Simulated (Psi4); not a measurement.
# C2H6S2 (dimethyl disulfide): PBE/cc-pVDZ

Aim: the vertical ionisation energy of C2H6S2 (dimethyl disulfide) at PBE/cc-pVDZ, from 2 runs. Input form: a Python script.

Program for the calculation: Psi4 1.11.

3 further runs of the same task are left out: 3 set aside as unsound or not needed.

## Step 1: The molecule

C2H6S2: 10 atoms, total charge 0, spin state singlet. SMILES: `CSSC`. The coordinates come from a PBE0-D4/def2-TZVP relaxation. This is one conformer, not always the lowest.

Bond lengths: C1–S2 1.805 Å, S2–S3 2.027 Å, S3–C4 1.805 Å, C1–H5 1.090 Å, C1–H6 1.089 Å, C1–H7 1.093 Å, C4–H8 1.093 Å, C4–H9 1.090 Å, C4–H10 1.089 Å. Some angles: C1–S2–S3 103.4°, S2–S3–C4 103.4°, S2–C1–H5 111.3°, S2–C1–H6 110.5°, S2–C1–H7 106.2°, S3–C4–H8 106.2°, S3–C4–H9 111.3°, S3–C4–H10 110.6°, H5–C1–H6 110.3°, H5–C1–H7 109.0°.

## Step 2: Energy and gradient at PBE/cc-pVDZ

The input, run.py:

```python
import psi4

psi4.set_memory('1600 MB')
psi4.set_num_threads(1)
psi4.core.set_output_file('c2h6s2.out', False)

mol = psi4.geometry("""
C     -1.98666907     2.83799069    -0.59942113
S      1.39915322     2.56379143    -0.29082885
S      1.82887694    -0.22620022     2.29960772
C      1.72947735    -3.07004906     0.41933023
H     -2.80699919     1.12476499    -1.39537377
H     -2.84611652     3.26261215     1.22208588
H     -2.32190649     4.40778619    -1.89785195
H      2.07076189    -4.63474229     1.72229639
H     -0.11602918    -3.32232750    -0.45958139
H      3.20610934    -3.04038036    -1.01440498
units au
symmetry c1
no_reorient
no_com
""")

options = {'basis': 'cc-pVDZ', 'puream': True, 'e_convergence': 1e-09, 'd_convergence': 1e-08, 'scf_type': 'pk', 'dft_radial_points': 99, 'dft_spherical_points': 590}
psi4.set_options(options)

e, wfn = psi4.gradient("pbe", return_wfn=True)
psi4.oeprop(wfn, "QUADRUPOLE", "WIBERG_LOWDIN_INDICES", "LOWDIN_CHARGES")
print('gradient / Eh bohr^-1')
print(e.np.round(6))
print(f'energy = {wfn.energy():.10f} Eh')
```

Started as:

```bash
$ python run.py
```

c2h6s2.out:

```text
[...]
  Running in c1 symmetry.
[...]
  Nuclear repulsion =  223.208565161918330
[...]
  Multiplicity = 1
[...]
  Nalpha       = 25
  Nbeta        = 25
[...]
    Number of basis functions: 94
[...]
   @RKS iter   1:  -875.30601119959636    8.91791e-02   9.70256e-03 DIIS/ADIIS
[...]
   @RKS iter  12:  -875.75108042281192   -5.34328e-12   3.90500e-09 DIIS
[...]
    Orbital Energies [Eh]
    ---------------------
    Doubly Occupied:
       1A    -88.073320     2A    -88.073316     3A     -9.920068
       4A     -9.920065     5A     -7.684921     6A     -7.684909
       7A     -5.709632     8A     -5.709383     9A     -5.704400
      10A     -5.704340    11A     -5.695863    12A     -5.695860
      13A     -0.755069    14A     -0.687278    15A     -0.609733
      16A     -0.523818    17A     -0.405399    18A     -0.388175
      19A     -0.387756    20A     -0.372826    21A     -0.357313
      22A     -0.319243    23A     -0.281888    24A     -0.203501
      25A     -0.197966
[...]
  @RKS Final Energy:  -875.75108042281192
   => Energetics <=
    Nuclear Repulsion Energy =            223.2085651619183295
    One-Electron Energy =               -1650.3867910670846868
    Two-Electron Energy =                 615.4620326878280139
    DFT Exchange-Correlation Energy =     -64.0348872054736660
    Empirical Dispersion Energy =           0.0000000000000000
    VV10 Nonlocal Energy =                  0.0000000000000000
    Total Energy =                       -875.7510804228119241
[...]
  -Total Gradient:
     Atom            X                  Y                   Z
    ------   -----------------  -----------------  -----------------
       1        0.000812933766     0.000066021286    -0.000166596202
       2       -0.010253763424    -0.013734634258     0.011840781555
       3       -0.003110545103     0.003855440736    -0.020260202524
       4        0.000006668544     0.000535115537     0.000701837926
       5        0.005122840401     0.009386314533     0.004628149242
       6        0.005307347506    -0.002521097509    -0.010008980901
       7        0.001864674751    -0.008350231166     0.006951443895
       8       -0.001795589714     0.008412834714    -0.006911544593
       9        0.010271915033     0.001979164037     0.005058161342
      10       -0.008231513561     0.000367311737     0.008163760270
[...]
 Multipole Moments:
 ------------------------------------------------------------------------------------
     Multipole            Electronic (a.u.)      Nuclear  (a.u.)        Total (a.u.)
 ------------------------------------------------------------------------------------
 L = 1.  Multiply by 2.5417464519 to convert [e a0] to [Debye]
 Dipole X            :        -47.8475005           47.2911521           -0.5563484
 Dipole Y            :        -34.2170557           33.8068223           -0.4102334
 Dipole Z            :        -29.5865008           29.2370867           -0.3494141
 Magnitude           :                                                    0.7745355
 L = 2.  Multiply by 1.3450342976 to convert [e a0^2] to [Debye ang]
 Quadrupole XX       :       -192.5694301          162.4179330          -30.1514970
 Quadrupole XY       :         53.9168502          -56.5484659           -2.6316156
[...]
```

The script printed:

```text
gradient / Eh bohr^-1
[[ 8.1300e-04  6.6000e-05 -1.6700e-04]
 [-1.0254e-02 -1.3735e-02  1.1841e-02]
 [-3.1110e-03  3.8550e-03 -2.0260e-02]
 [ 7.0000e-06  5.3500e-04  7.0200e-04]
 [ 5.1230e-03  9.3860e-03  4.6280e-03]
 [ 5.3070e-03 -2.5210e-03 -1.0009e-02]
 [ 1.8650e-03 -8.3500e-03  6.9510e-03]
 [-1.7960e-03  8.4130e-03 -6.9120e-03]
 [ 1.0272e-02  1.9790e-03  5.0580e-03]
 [-8.2320e-03  3.6700e-04  8.1640e-03]]
energy = -875.7510804228 Eh
```

Run time: 59 s. Hardware: 1 thread of Intel Xeon Platinum 8488C (Sapphire Rapids), shared host; peak memory 0.92 GiB.

## Step 3: The doublet cation: a single-point energy at UPBE/cc-pVDZ

The input, calc.py:

```python
import psi4

psi4.set_memory('1600 MB')
psi4.set_num_threads(1)
psi4.core.set_output_file('psi4.out', False)

m = psi4.geometry("""
1 2
C     -1.98666907     2.83799069    -0.59942113
S      1.39915322     2.56379143    -0.29082885
S      1.82887694    -0.22620022     2.29960772
C      1.72947735    -3.07004906     0.41933023
H     -2.80699919     1.12476499    -1.39537377
H     -2.84611652     3.26261215     1.22208588
H     -2.32190649     4.40778619    -1.89785195
H      2.07076189    -4.63474229     1.72229639
H     -0.11602918    -3.32232750    -0.45958139
H      3.20610934    -3.04038036    -1.01440498
units bohr
symmetry c1
no_reorient
no_com
""")

options = {'basis': 'cc-pVDZ', 'reference': 'uks', 'puream': True, 'e_convergence': 1e-09, 'd_convergence': 1e-08, 'scf_type': 'pk', 'dft_radial_points': 99, 'dft_spherical_points': 590, 'maxiter': 200}
psi4.set_options(options)

energy_value, wavefunction = psi4.energy('pbe', return_wfn=True)
print(f'total energy {energy_value:.8f} hartree = {energy_value * 27.211386:.5f} eV')
```

Started as:

```bash
$ python calc.py
```

psi4.out:

```text
[...]
  Running in c1 symmetry.
[...]
  Nuclear repulsion =  223.208565161918330
[...]
  Multiplicity = 2
[...]
  Nalpha       = 25
  Nbeta        = 24
[...]
    Number of basis functions: 94
[...]
   @UKS iter   1:  -875.01933707591274    3.75853e-01   9.44428e-03 ADIIS/DIIS
[...]
   @UKS iter  16:  -875.43780272204799   -1.14824e-11   7.11727e-09 DIIS
[...]
   @S^2 Observed:                7.515927626E-01
[...]
    Orbital Energies [Eh]
    ---------------------
    Alpha Occupied:
       1A    -88.341800     2A    -88.341789     3A    -10.131073
       4A    -10.131068     5A     -7.952420     6A     -7.952405
       7A     -5.975367     8A     -5.975086     9A     -5.971654
      10A     -5.971638    11A     -5.966954    12A     -5.966916
      13A     -1.007148    14A     -0.916337    15A     -0.829084
      16A     -0.757463    17A     -0.628659    18A     -0.605887
      19A     -0.604200    20A     -0.576108    21A     -0.574311
      22A     -0.553760    23A     -0.515575    24A     -0.456224
      25A     -0.451699
    Alpha Virtual:
[...]
  @UKS Final Energy:  -875.43780272204799
   => Energetics <=
    Nuclear Repulsion Energy =            223.2085651619183295
    One-Electron Energy =               -1638.3836563205099992
    Two-Electron Energy =                 603.4470715953127637
    DFT Exchange-Correlation Energy =     -63.7097831587691203
    Empirical Dispersion Energy =           0.0000000000000000
    VV10 Nonlocal Energy =                  0.0000000000000000
    Total Energy =                       -875.4378027220479908
[...]
 Multipole Moments:
 ------------------------------------------------------------------------------------
     Multipole            Electronic (a.u.)      Nuclear  (a.u.)        Total (a.u.)
 ------------------------------------------------------------------------------------
 L = 1.  Multiply by 2.5417464519 to convert [e a0] to [Debye]
 Dipole X            :        -46.9433907           47.2911521            0.3477614
 Dipole Y            :        -33.5717807           33.8068223            0.2350416
 Dipole Z            :        -29.0279501           29.2370867            0.2091366
 Magnitude           :                                                    0.4689570
[...]
```

Standard output:

```text
total energy -875.43780272 hartree = -23821.87597 eV
```

Run time: 51 s. Hardware: 1 thread of Intel Xeon Platinum 8488C (Sapphire Rapids), shared host; peak memory 0.92 GiB.

## Step 4: Results

Level: PBE/cc-pVDZ.

```
                                          quantity          value
                      singlet C2H6S2: total energy  -875.75108 Eh
                     singlet C2H6S2: dipole moment         1.97 D
                       singlet C2H6S2: HOMO energy       -5.39 eV
                       singlet C2H6S2: LUMO energy       -0.87 eV
                     singlet C2H6S2: HOMO–LUMO gap        4.52 eV
          singlet C2H6S2: largest force on an atom     1.073 eV/Å
                      doublet cation: total energy  -875.43780 Eh
doublet cation: HOMO energy (highest over α and β)      -11.80 eV
 doublet cation: LUMO energy (lowest over α and β)      -11.65 eV
                              doublet cation: ⟨S²⟩          0.752
vertical ionisation energy (to the doublet cation)       8.525 eV
```

The vertical ionisation energy comes to 8.52 eV (197 kcal/mol). The largest force (singlet C2H6S2) is 1.07 eV/Å: the shape isn't a stationary point for this species at this level. The negative HOMO energy of the first species, 5.39 eV, lies 3.14 eV below that difference.
